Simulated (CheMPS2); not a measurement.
# C2H3Si (SMILES C#C[SiH2]), step by step

We compute the energy (doublet C2H3Si, DMRG-CASCI(11 orbitals)/6-311G**), then a single-point energy (singlet C2H3Si−, DMRG-CASCI(11 orbitals)/6-311G**), then a single-point energy (doublet C2H3Si, DMRG-CASCI(11 orbitals)/6-311G**) of C2H3Si. 

Program for the calculation: CheMPS2 1.8.12.

### 1 The system as given

The species is C2H3Si (6 atoms), meant as a doublet with charge 0. As SMILES, `C#C[SiH2]`. The shape is that of a PBE0-D4/def2-TZVP optimisation.

Bond lengths: C1–C2 1.210 Å, C2–Si3 1.803 Å, C1–H4 1.066 Å, Si3–H5 1.484 Å, Si3–H6 1.484 Å. Angles: C1–C2–Si3 174.9°, C2–C1–H4 179.3°, C2–Si3–H5 111.4°, C2–Si3–H6 111.4°, H5–Si3–H6 112.5°.

### 2 A single-point energy at DMRG-CASCI(11 orbitals)/6-311G(d,p) (ground state) (run 1)

prepare.py reads:

```python
from pyscf import ao2mo, gto, mcscf, mp, scf
from pyscf.tools import fcidump

geom = [
    ("C", (1.019700, -1.302300, 0.535000)),
    ("C", (0.376000, -0.354500, 0.145700)),
    ("Si", (-0.444500, 1.136900, -0.449500)),
    ("H", (1.575400, -2.144400, 0.879400)),
    ("H", (-1.137600, 0.894600, -1.738800)),
    ("H", (-1.346900, 1.705600, 0.581800)),
]
mol = gto.M(
    atom=geom,
    basis="6-311g**",
    spin=1,
    verbose=4,
    max_memory=2000,
)
print("nao                            = %d" % (mol.nao))
mf = scf.ROHF(mol)
mf.conv_tol = 1e-10
mf.max_cycle = 200
mf.kernel()
if not mf.converged:
    mf = mf.newton().run(mf.mo_coeff, mf.mo_occ)
print(f"E(SCF)                         = {mf.e_tot:.10f}")
# rotate to MP2 natural orbitals
occ_no, mo = mcscf.addons.make_natural_orbitals(mp.MP2(mf.to_uhf(), frozen=7).run())
mf.mo_coeff = mo
# write the integrals of the correlated orbitals
cas = mcscf.CASCI(mf, 11, 11)
h1, ecore = cas.get_h1eff()
fcidump.from_integrals("FCIDUMP", h1, cas.get_h2eff(), 11, 11, nuc=ecore, ms=1)
# exact diagonalisation in the same space
ci = mcscf.CASCI(mf, 11, (6, 5))
ci.fix_spin_(ss=0.75)
ci.fcisolver.conv_tol = 1e-10
ci.fcisolver.max_cycle = 200
ci.kernel()
print(f"exact diagonalisation          = {ci.e_tot:.10f}")
```

chemps2.input reads:

```
FCIDUMP = FCIDUMP
GROUP = 0
MULTIPLICITY = 2
NELECTRONS = 11
IRREP = 0
EXCITATION = 0
SWEEP_STATES = 50, 100, 100
SWEEP_ENERGY_CONV = 1e-05, 1e-05, 1e-07
SWEEP_MAX_SWEEPS = 2, 3, 6
SWEEP_NOISE_PREFAC = 0.05, 0.005, 0.0
SWEEP_DVDSON_RTOL = 3e-05, 3e-05, 3e-06
NOCC = 0
NACT = 11
NVIR = 0
MOLCAS_FIEDLER = TRUE
PRINT_CORR = TRUE
TMP_FOLDER = .
```

On the command line:

```console
$ python prepare.py && chemps2 --file=chemps2.input
```

The log of the run:

```text
$ python prepare.py

[... 100 lines left out ...]
CASCI converged
[... 84 lines left out ...]
***     Minimum energy           = -366.443988942399
[... 8 lines left out ...]
***     Maximum discarded weight = 7.22702980722211e-05
[... 14 lines left out ...]
***     Maximum discarded weight during the last sweep     = 6.47349076020641e-05
[... 12 lines left out ...]
***     Minimum energy           = -366.444609647493
[... 8 lines left out ...]
***     Maximum discarded weight = 1.65020232896119e-05
[... 13 lines left out ...]
***     Minimum energy           = -366.44466153407
[... 7 lines left out ...]
***     Maximum discarded weight = 1.6119285909652e-05
[... 14 lines left out ...]
***     Maximum discarded weight = 1.60965675342731e-05
[... 14 lines left out ...]
***     Maximum discarded weight during the last sweep     = 1.60884149589218e-05
[... 83 lines left out ...]
   -0.000000    0.000068    0.000136    0.000035    0.000039   -0.000072    0.000289    0.000035
    0.000068   -0.000026    0.001394    0.001610    0.001903   -0.000118    0.000969    0.000779
    0.000136    0.001394   -0.000085    0.002536    0.003320   -0.000519    0.001643    0.001590
[... 7 lines of this table left out ...]
    0.000232    0.000452    0.001375    0.000156    0.003184   -0.000249    0.000632    0.000111

   Columns 9 to 11

    0.000030    0.000109    0.000232
    0.004432    0.001207    0.000452
    0.005512    0.005800    0.001375
[... 7 lines of this table left out ...]
    0.000557    0.001018   -0.000010

--------------------------------------------------------
Two-orbital mutual information = 0.5 * ( s1(i) + s1(j) - s2(i,j) ) * ( 1 - delta(i,j) )
Hamiltonian index order is used!

   Columns 1 to 8

    0           0.000135    0.000570    0.000042    0.000154    0.000279    0.000678    0.000062
    0.000135    0           0.003590    0.003086    0.003806    0.000235    0.004298    0.004197
    0.000570    0.003590    0           0.004582    0.007179    0.001830    0.005721    0.004918
[... 7 lines of this table left out ...]
    0.003273    0.001657    0.005740    0.000180    0.011098    0.000624    0.002074    0.000122

   Columns 9 to 11

    0.000101    0.000737    0.003273
    0.014854    0.004856    0.001657
    0.017319    0.028610    0.005740
[... 7 lines of this table left out ...]
    0.001441    0.003656    0

--------------------------------------------------------
```

Run time: 19 s. Hardware: 1 thread of Arm Neoverse V2, shared host; peak memory 0.2 GiB.

### 3 The singlet anion: the energy at DMRG-CASCI(11 orbitals)/6-311G(d,p) (ground state) (run 3)

prepare.py reads:

```python
from pyscf import ao2mo, gto, mcscf, mp, scf
from pyscf.tools import fcidump

geom = [
    ("C", (1.019700, -1.302300, 0.535000)),
    ("C", (0.376000, -0.354500, 0.145700)),
    ("Si", (-0.444500, 1.136900, -0.449500)),
    ("H", (1.575400, -2.144400, 0.879400)),
    ("H", (-1.137600, 0.894600, -1.738800)),
    ("H", (-1.346900, 1.705600, 0.581800)),
]
mol = gto.M(
    atom=geom,
    basis="6-311g**",
    charge=-1,
    verbose=3,
    max_memory=2000,
)
print("basis functions          = %d" % (mol.nao))
mf = scf.RHF(mol)
mf.conv_tol = 1e-10
mf.max_cycle = 200
mf.kernel()
if not mf.converged:
    mf = mf.newton().run(mf.mo_coeff, mf.mo_occ)
print("reference energy         = %.10f" % (mf.e_tot))
# rotate to MP2 natural orbitals
occ_no, mo = mcscf.addons.make_natural_orbitals(mp.MP2(mf, frozen=7).run())
mf.mo_coeff = mo
# write the integrals of the correlated orbitals
cas = mcscf.CASCI(mf, 11, 12)
h1, ecore = cas.get_h1eff()
fcidump.from_integrals("FCIDUMP", h1, cas.get_h2eff(), 11, 12, nuc=ecore, ms=0)
# FCI check
ci = mcscf.CASCI(mf, 11, (6, 6))
ci.fix_spin_(ss=0)
ci.fcisolver.conv_tol = 1e-10
ci.fcisolver.max_cycle = 200
ci.kernel()
print(f"FCI energy               = {ci.e_tot:.10f}")
```

chemps2.input reads:

```
FCIDUMP = FCIDUMP
GROUP = 0
MULTIPLICITY = 1
NELECTRONS = 12
IRREP = 0
EXCITATION = 0
SWEEP_STATES = 25, 50, 75, 100, 100
SWEEP_ENERGY_CONV = 1e-04, 1e-04, 1e-04, 1e-04, 1e-06
SWEEP_MAX_SWEEPS = 4, 3, 2, 4, 6
SWEEP_NOISE_PREFAC = 0.5, 0.05, 0.05, 0.005, 0.0
SWEEP_DVDSON_RTOL = 3e-05, 3e-05, 3e-05, 3e-05, 3e-06
NOCC = 0
NACT = 11
NVIR = 0
MOLCAS_FIEDLER = TRUE
PRINT_CORR = TRUE
TMP_FOLDER = .
```

On the command line:

```console
$ python prepare.py && chemps2 --file=chemps2.input
```

The log of the run:

```text
$ python prepare.py
basis functions          = 80
converged SCF energy = -366.329167896413
reference energy         = -366.3291678964
E(RMP2) = -366.702307322113  E_corr = -0.373139425700161
E(SCS-RMP2) = -366.701482012921  E_corr = -0.372314116508333
CASCI E = -366.431871572927  E(CI) = -22.6021036226783  S^2 = 0.0000000
FCI energy               = -366.4318715729

$ chemps2 --file=chemps2.input

Running chemps2 version 1.8.12 () with the following options:

[... 85 lines left out ...]
***     Minimum energy           = -366.430389172821
[... 15 lines left out ...]
***     Maximum discarded weight = 0.000201891182255602
[... 21 lines left out ...]
***     Maximum discarded weight = 7.29211794889218e-06
[... 20 lines left out ...]
***     Minimum energy           = -366.431523169852
[... 21 lines left out ...]
***     Minimum energy           = -366.431709058786
[... 15 lines left out ...]
***     Maximum discarded weight = 1.14488369154331e-05
[... 21 lines left out ...]
***     Maximum discarded weight = 5.79532032050128e-06
[... 21 lines left out ...]
***     Maximum discarded weight = 5.99813121277926e-06
[... 22 lines left out ...]
***     Maximum discarded weight during the last sweep     = 5.99140033839423e-06
[... 83 lines left out ...]
   -0.000001    0.000093    0.000203    0.000280    0.000025    0.000045    0.000116    0.000447
    0.000093   -0.000020    0.001076    0.000752    0.000931    0.001537    0.000770    0.000801
    0.000203    0.001076   -0.000057    0.001813    0.001336    0.001853    0.002817    0.001077
[... 7 lines of this table left out ...]
    0.000740    0.000379    0.000916    0.000895    0.000077    0.002452    0.000476    0.000713

   Columns 9 to 11

    0.000550    0.000027    0.000740
    0.002414    0.002203    0.000379
    0.003447    0.004419    0.000916
[... 7 lines of this table left out ...]
    0.000949    0.000311   -0.000009

--------------------------------------------------------
Two-orbital mutual information = 0.5 * ( s1(i) + s1(j) - s2(i,j) ) * ( 1 - delta(i,j) )
Hamiltonian index order is used!

   Columns 1 to 8

    0           0.000157    0.000989    0.001333    0.000035    0.000125    0.000205    0.000956
    0.000157    0           0.002970    0.001955    0.001977    0.003180    0.003468    0.003682
    0.000989    0.002970    0           0.007384    0.002206    0.003239    0.007158    0.003338
[... 7 lines of this table left out ...]
    0.008163    0.001368    0.006098    0.004612    0.000092    0.006321    0.000765    0.001564

   Columns 9 to 11

    0.002550    0.000028    0.008163
    0.006965    0.009365    0.001368
    0.015492    0.013080    0.006098
[... 7 lines of this table left out ...]
    0.003566    0.000618    0

--------------------------------------------------------
```

Wall time 17 s (1 thread of Arm Neoverse V2, shared host); peak memory 0.2 GiB.

### 4 The distorted shape: the energy at DMRG-CASCI(11 orbitals)/6-311G(d,p) (ground state) (run 4)

prepare.py reads:

```python
from pyscf import ao2mo, gto, mcscf, mp, scf
from pyscf.tools import fcidump

mol = gto.M(atom="""
C      1.290425    -1.472913     0.225605
C      0.646725    -0.525113    -0.163695
Si    -0.173775     0.966287    -0.758895
H      1.846125    -2.315013     0.570005
H     -0.866875     0.723987    -2.048195
H     -1.346900     1.705600     0.581800
""", basis="6-311g**", charge=0, spin=1, verbose=4)
print("basis functions = %d" % (mol.nao))
mf = scf.ROHF(mol)
mf.conv_tol = 1e-10
mf.max_cycle = 200
mf.kernel()
if not mf.converged:
    mf = mf.newton().run(mf.mo_coeff, mf.mo_occ)
print("E(SCF) = %.10f" % (mf.e_tot))
occ_no, mo = mcscf.addons.make_natural_orbitals(mp.MP2(mf.to_uhf(), frozen=7).run())
mf.mo_coeff = mo
cas = mcscf.CASCI(mf, 11, 11)
h1, ecore = cas.get_h1eff()
fcidump.from_integrals("FCIDUMP", h1, cas.get_h2eff(), 11, 11, nuc=ecore, ms=1)
ci = mcscf.CASCI(mf, 11, (6, 5))
ci.fix_spin_(ss=0.75)
ci.fcisolver.conv_tol = 1e-10
ci.fcisolver.max_cycle = 200
ci.kernel()
print("exact diagonalisation = %.10f" % (ci.e_tot))
```

chemps2.input reads:

```
FCIDUMP = FCIDUMP
GROUP = 0
MULTIPLICITY = 2
NELECTRONS = 11
IRREP = 0
EXCITATION = 0
SWEEP_STATES = 25, 50, 100, 100
SWEEP_ENERGY_CONV = 1e-04, 1e-04, 1e-04, 1e-06
SWEEP_MAX_SWEEPS = 2, 4, 3, 6
SWEEP_NOISE_PREFAC = 0.05, 0.05, 0.005, 0.0
SWEEP_DVDSON_RTOL = 1e-04, 1e-04, 1e-04, 1e-05
NOCC = 0
NACT = 11
NVIR = 0
MOLCAS_FIEDLER = TRUE
PRINT_CORR = TRUE
TMP_FOLDER = .
```

On the command line:

```console
$ python prepare.py && chemps2 --file=chemps2.input
```

The log of the run:

```text
$ python prepare.py

[... 100 lines left out ...]
CASCI converged
[... 85 lines left out ...]
***     Maximum discarded weight = 0.00012327472021278
[... 14 lines left out ...]
***     Maximum discarded weight = 0.000252275613053207
[... 20 lines left out ...]
***     Minimum energy           = -366.411868433883
[... 14 lines left out ...]
***     Minimum energy           = -366.412016789591
[... 15 lines left out ...]
***     Maximum discarded weight = 8.62753076263017e-06
[... 14 lines left out ...]
***     Maximum discarded weight = 2.85622068502063e-05
[... 20 lines left out ...]
***     Minimum energy           = -366.4125162789
[... 15 lines left out ...]
***     Maximum discarded weight during the last sweep     = 3.10046864795616e-05
[... 83 lines left out ...]
   -0.000035    0.002497    0.001615    0.001259    0.001325   -0.000385    0.000782    0.000669
    0.002497   -0.000075    0.005166    0.000801    0.001044   -0.001102    0.001153    0.000701
    0.001615    0.005166   -0.000138    0.002375    0.002492   -0.001269    0.001750    0.001599
[... 7 lines of this table left out ...]
    0.001576    0.001318    0.003905    0.000687    0.001082   -0.000869    0.001411    0.001334

   Columns 9 to 11

    0.001894    0.001918    0.001576
    0.003197    0.002297    0.001318
    0.002844    0.006108    0.003905
[... 7 lines of this table left out ...]
    0.003948    0.000713   -0.000049

--------------------------------------------------------
Two-orbital mutual information = 0.5 * ( s1(i) + s1(j) - s2(i,j) ) * ( 1 - delta(i,j) )
Hamiltonian index order is used!

   Columns 1 to 8

    0           0.005228    0.004052    0.002105    0.002345    0.000885    0.003263    0.003028
    0.005228    0           0.012201    0.000686    0.001077    0.005113    0.002211    0.001393
    0.004052    0.012201    0           0.003715    0.004138    0.003315    0.005224    0.004334
[... 7 lines of this table left out ...]
    0.005192    0.006220    0.018856    0.001424    0.001939    0.002098    0.002235    0.001727

   Columns 9 to 11

    0.007283    0.005666    0.005192
    0.045349    0.006678    0.006220
    0.015090    0.016916    0.018856
[... 7 lines of this table left out ...]
    0.009135    0.001478    0

--------------------------------------------------------
```

Wall time 17 s (1 thread of Arm Neoverse V2, shared host); peak memory 0.2 GiB.

### 5 Results

```
                                             quantity          value
run 1, DMRG-CASCI(11 orbitals)/6-311G**: total energy  -366.44466 Eh
                          singlet anion: total energy  -366.43184 Eh
                        distorted shape: total energy  -366.41252 Eh
```
